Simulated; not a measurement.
in.yaml

```yaml
crystal:
  periodic: [false, false, false]
  atoms:
    - {symbol: B, position_ang: [0.000010, -0.295006, 1.014245]}
    - {symbol: O, position_ang: [-0.000020, -0.177022, -0.281647]}
    - {symbol: Si, position_ang: [0.000009, -0.098673, -2.572307]}
    - {symbol: H, position_ang: [0.000002, 0.570701, 1.839708]}
basis:
  gaussian: {orbitals: cc-pVDZ}
magnetization: {spin_polarized: false, initial_magnetization: 2}
hamiltonian: {pseudopotentials: {relativity: scalar}}
correlation: {active_space: {ras: {orbitals: [6, 2, 36], electrons: 14, max_holes: 2, max_particles: 2}, fixed_orbitals: true}}
symmetry: c1
```

```sh
$ dft run in.yaml --threads 1 --pin off --events-out ev --progress --plain --max-ram 2393MiB
```

(1) How does this run end?

## Answers

(1) Refused. The input was made wrong on purpose (unknown input key), so the run isn't a sound calculation of what was asked.
```
Error: YAML parse error: error: line 13 column 1: unknown field `symmetry`, expected one of crystal, accuracy, basis, kpoints, hamiltonian, magnetization, projection, total_charge, correlation, batch, efield, external_charges, scf, relax, neb, saddle, md, ramp, phonons, dielectric, real_time, elastic, magnetic_configurations, gw, evaluate, workflow, output, checkpoint, execution
  --> <input>:13:1
   |
11 | hamiltonian: {pseudopotentials: {relativity: scalar}}
12 | correlation: {active_space: {ras: {orbitals: [6, 2, 36], electron…
13 | symmetry: c1
   | ^ unknown field `symmetry`, expected one of crystal, accuracy, basis, kpoints, hamiltonian, magnetization, projection, total_charge, correlation, batch, efield, external_charges, scf, relax, neb, saddle, md, ramp, phonons, dielectric, real_time, elastic, magnetic_configurations, gw, evaluate, workflow, output, checkpoint, execution
```

Timing: the run behind this (4 atoms in its input) lasted 0.03 s of wall time on one thread of Intel Xeon at 2.5 GHz. The host was shared, so the time is rough. The program was a development build.
